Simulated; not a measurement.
**Volume per atom (Å³) in related cells**

A. NiSi (Pnma)
B. Si (diamond, Fd-3m)
C. NiSi2 (Fm-3m)

Computed with an electronic-structure code (plane waves, PAW), the program's default PAW set. Each column's cells are at rest at that level; cells on a host keep its relaxed lattice. The structures are the rest points that the relaxations reached, not proven lowest.

```csv
cell,PBE
A,12.22
B,20.46
C,13.44
```

With PBE the value is lowest for A and highest for B.

The program is a first-principles code.
